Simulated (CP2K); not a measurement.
# RM1 run of C3H2F2 (SMILES C#CC(F)F)

What is the vertical ionisation energy of C3H2F2 at RM1? 

The calculation is run with CP2K 2026.2.

1 further run of the same task is left out (set aside as unsound or not needed).

## (1) Starting point

The species is C3H2F2 (7 atoms), meant as a singlet with charge 0. As SMILES, `C#CC(F)F`. The shape is that of a GFN2-xTB optimisation.

Bond lengths: C1–C2 1.196 Å, C2–C3 1.455 Å, C3–F4 1.357 Å, C3–F5 1.357 Å, C1–H6 1.050 Å, C3–H7 1.105 Å. Angles: C1–C2–C3 178.0°, C2–C3–F4 111.2°, C2–C3–F5 111.2°, F4–C3–F5 106.5°, C2–C1–H6 178.6°, C2–C3–H7 111.9°, F4–C3–H7 107.9°, F5–C3–H7 107.9°.

## (2) Energy and gradient at RM1

The input, run.inp:

```
&GLOBAL
   PROJECT_NAME run
   RUN_TYPE ENERGY_FORCE
   PRINT_LEVEL MEDIUM
&END GLOBAL

&FORCE_EVAL
   METHOD QS
   &DFT
      &QS
         METHOD RM1
         EPS_DEFAULT 1.0E-10
         &SE
            &COULOMB
               CUTOFF [angstrom] 50
               RC_RANGE [angstrom] 0
            &END COULOMB
            &EXCHANGE
               CUTOFF [angstrom] 50
               RC_RANGE [angstrom] 0
            &END EXCHANGE
         &END SE
      &END QS
      &POISSON
         PERIODIC NONE
         POISSON_SOLVER ANALYTIC
      &END POISSON
      &SCF
         SCF_GUESS ATOMIC
         EPS_SCF 1.0E-06
         MAX_SCF 150
         ADDED_MOS 8
         &DIAGONALIZATION
            ALGORITHM STANDARD
         &END DIAGONALIZATION
         &MIXING
            METHOD DIRECT_P_MIXING
            ALPHA 0.4
         &END MIXING
      &END SCF
      &PRINT
         &MOMENTS
            PERIODIC F
            REFERENCE COM
            MAX_MOMENT 1
         &END MOMENTS
         &MO ON
            ENERGIES T
            OCCUPATION_NUMBERS T
            NDIGITS 6
            &EACH
               QS_SCF 0
            &END EACH
            ADD_LAST NUMERIC
         &END MO
         &HIRSHFELD OFF
         &END HIRSHFELD
      &END PRINT
   &END DFT
   &SUBSYS
      &CELL
         ABC 15.2 15.1 14.7
         PERIODIC NONE
      &END CELL
      &COORD
         C     -1.079360     1.024390     0.891280
         C     -0.321650     0.356760     0.250470
         C      0.586840    -0.495720    -0.501230
         F     -0.084200    -1.488820    -1.137240
         F      1.483890    -1.100280     0.317830
         H     -1.737040     1.630930     1.440470
         H      1.151530     0.072740    -1.261580
      &END COORD
      &TOPOLOGY
         &CENTER_COORDINATES
         &END CENTER_COORDINATES
      &END TOPOLOGY
   &END SUBSYS
   &PRINT
      &FORCES ON
      &END FORCES
   &END PRINT
&END FORCE_EVAL
```

On the command line:

```sh
$ OMP_NUM_THREADS=1 cp2k.psmp -i run.inp > run.out 2>&1
```

Log, cut to the lines that bear on the results:

```text
CP2K| version string:                                       CP2K version 2026.2
[...]
 GLOBAL| Method name                                                        CP2K
[...]
 GLOBAL| Run type                                                   ENERGY_FORCE
[...]
                             - Atoms:                                          7
[...]
                             - Spherical basis functions:                     22
[...]
 Number of electrons:                                                         28
[...]
     1 P_Mix/Diag. 0.40E+00    0.0     0.69370901       -44.6171715194 -4.46E+01
[...]
    15 DIIS/Diag.  0.23E-06    0.0     0.00000078       -50.6130295345 -3.39E-11
  *** SCF run converged in    15 steps ***
  Core-core repulsion energy [eV]:                           2021.12756248025153
  Core Hamiltonian energy [eV]:                             -2291.28010391704765
  Two-electron integral energy [eV]:                        -2214.19606673783801
  Electronic energy [eV]:                                   -3398.37813728596666
  Total energy [eV]:                                        -1377.25057480571490
  Atomic reference energy [eV]:                              1375.10327397752189
  Heat of formation [kcal/mol]:                               -49.51793738131821
[...]
 SE_DIPOLE| Moment [Debye]          0.66485212      -2.36916226      -0.08760284
 SE_DIPOLE| Derivative [a.u.]       0.00000000       0.00000000       0.00000000
 ENERGY| Total FORCE_EVAL ( QS ) energy [hartree]            -50.613029534472325
 FORCES| Atomic forces [hartree/bohr]
 FORCES|   Atom     x               y               z               |f|
 FORCES|      1  2.61640137E-02 -2.04871226E-02 -2.28307323E-02   4.03177398E-02
 FORCES|      2 -2.76310184E-02  1.89081864E-02  2.49164940E-02   4.17351694E-02
 FORCES|      3  2.23735405E-03 -8.57554111E-03 -1.93385050E-04   8.86470847E-03
 FORCES|      4  9.96029918E-03  2.49410202E-03  1.36181117E-02   1.70552359E-02
 FORCES|      5 -1.41801917E-02 -3.50017782E-03 -8.78777516E-03   1.70456468E-02
 FORCES|      6 -2.31791933E-03  1.79980955E-03  1.99351714E-03   3.54769997E-03
 FORCES|      7  5.76746247E-03  9.36074357E-03 -8.71623035E-03   1.40306741E-02
 FORCES| Sum     6.10622664E-16 -6.66133815E-16  5.55111512E-17
 FORCES| Total atomic force                                       9.05359478E-16
[...]
```

Run time: 0.9 s. Hardware: 1 thread of Intel Xeon 6975P-C (Granite Rapids), shared host; peak memory 0.18 GiB.

## (3) The doublet cation, same level

The input, molecule.inp:

```
&FORCE_EVAL
 METHOD QUICKSTEP
 &DFT
  CHARGE 1
  MULTIPLICITY 2
  LSD T
  ! Quickstep
  &QS
   METHOD RM1
   EPS_DEFAULT 1.0E-10
   &SE
    &COULOMB
     CUTOFF [angstrom] 50
     RC_RANGE [angstrom] 0
    &END COULOMB
    &EXCHANGE
     CUTOFF [angstrom] 50
     RC_RANGE [angstrom] 0
    &END EXCHANGE
   &END SE
  &END QS
  ! no periodic images
  &POISSON
   PERIODIC NONE
   POISSON_SOLVER ANALYTIC
  &END POISSON
  &SCF
   SCF_GUESS ATOMIC
   EPS_SCF 1.0E-06
   MAX_SCF 150
   &DIAGONALIZATION
    ALGORITHM STANDARD
   &END DIAGONALIZATION
   &MIXING
    METHOD DIRECT_P_MIXING
    ALPHA 0.4
   &END MIXING
  &END SCF
  &PRINT
   &MOMENTS
    PERIODIC F
    REFERENCE COM
    MAX_MOMENT 1
   &END MOMENTS
   &MO ON
    ENERGIES T
    OCCUPATION_NUMBERS T
    NDIGITS 6
    &EACH
     QS_SCF 0
    &END EACH
    ADD_LAST NUMERIC
   &END MO
   &HIRSHFELD OFF
   &END HIRSHFELD
  &END PRINT
 &END DFT
 ! atoms, cell and kinds
 &SUBSYS
  ! vacuum box
  &CELL
   ABC 15.2 15.1 14.7
   PERIODIC NONE
  &END CELL
  &COORD
   C     -1.079360     1.024390     0.891280
   C     -0.321650     0.356760     0.250470
   C      0.586840    -0.495720    -0.501230
   F     -0.084200    -1.488820    -1.137240
   F      1.483890    -1.100280     0.317830
   H     -1.737040     1.630930     1.440470
   H      1.151530     0.072740    -1.261580
  &END COORD
  &TOPOLOGY
   &CENTER_COORDINATES
   &END CENTER_COORDINATES
  &END TOPOLOGY
 &END SUBSYS
 &PRINT
  &FORCES ON
  &END FORCES
 &END PRINT
&END FORCE_EVAL

&GLOBAL
 PROJECT_NAME molecule
 RUN_TYPE ENERGY_FORCE
 PRINT_LEVEL MEDIUM
&END GLOBAL
```

On the command line:

```sh
$ OMP_NUM_THREADS=1 cp2k.psmp -i molecule.inp > molecule.out 2>&1
```

Log, cut to the lines that bear on the results:

```text
CP2K| version string:                                       CP2K version 2026.2
[...]
 GLOBAL| Method name                                                        CP2K
[...]
 GLOBAL| Run type                                                   ENERGY_FORCE
[...]
                             - Atoms:                                          7
[...]
                             - Spherical basis functions:                     22
[...]
 Number of electrons:                                                         14
[...]
     1 P_Mix/Diag. 0.40E+00    0.0     0.35180952       -44.0303135766 -4.40E+01
[...]
    19 DIIS/Diag.  0.44E-06    0.0     0.00000097       -50.1918809290 -1.78E-11
  *** SCF run converged in    19 steps ***
  Core-core repulsion energy [eV]:                           2021.12756248025153
  Core Hamiltonian energy [eV]:                             -2245.55413913313714
  Two-electron integral energy [eV]:                        -2282.72792357469007
  Electronic energy [eV]:                                   -3386.91810092048263
  Total energy [eV]:                                        -1365.79053844023088
  Atomic reference energy [eV]:                              1375.10327397752189
  Heat of formation [kcal/mol]:                               214.75680031866818
[...]
 SE_DIPOLE| Moment [Debye]          3.79343871      -7.06322025      -2.20999972
 SE_DIPOLE| Derivative [a.u.]       0.00000000       0.00000000       0.00000000
 ENERGY| Total FORCE_EVAL ( QS ) energy [hartree]            -50.191880928954738
 FORCES| Atomic forces [hartree/bohr]
 FORCES|   Atom     x               y               z               |f|
 FORCES|      1 -4.99286949E-02  4.97305399E-02  4.06718932E-02   8.13646364E-02
 FORCES|      2  5.55556354E-02 -4.94847422E-02 -4.67491956E-02   8.78672614E-02
 FORCES|      3  5.65770971E-03 -4.65568300E-02  6.24510124E-03   4.73133109E-02
 FORCES|      4  1.23806638E-02  1.22642269E-02  1.52586255E-02   2.31628528E-02
 FORCES|      5 -1.83780669E-02  4.62847531E-03 -1.32828408E-02   2.31432493E-02
 FORCES|      6 -1.38441080E-02  1.00149897E-02  1.22612906E-02   2.10308961E-02
 FORCES|      7  8.55686078E-03  1.94033404E-02 -1.44048742E-02   2.56361051E-02
 FORCES| Sum     1.05471187E-15  4.99600361E-16  7.77156117E-16
 FORCES| Total atomic force                                       1.40213740E-15
[...]
```

Run time: 0.86 s. Hardware: 1 thread of Intel Xeon 6975P-C (Granite Rapids), shared host; peak memory 0.18 GiB.

## (4) Summary of results

At RM1:

| quantity | value |
| --- | --- |
| singlet C3H2F2: total energy | -50.61303 Eh |
| singlet C3H2F2: dipole moment | 2.46 D |
| singlet C3H2F2: HOMO energy | -11.73 eV |
| singlet C3H2F2: LUMO energy | 1.31 eV |
| singlet C3H2F2: HOMO–LUMO gap | 13.03 eV |
| singlet C3H2F2: heat of formation at this unrelaxed shape | -49.5 kcal/mol |
| singlet C3H2F2: largest force on an atom | 2.146 eV/Å |
| doublet cation: total energy | -50.19188 Eh |
| doublet cation: HOMO energy (highest over α and β) | -19.00 eV |
| doublet cation: heat of formation at this unrelaxed shape | 214.8 kcal/mol |
| doublet cation: largest force on an atom | 4.518 eV/Å |
| vertical ionisation energy (to the doublet cation) | 11.460 eV |

**Reading.** The vertical ionisation energy comes to 11.46 eV (264 kcal/mol). The largest force (singlet C3H2F2) is 2.15 eV/Å: the shape isn't a stationary point for this species at this level.
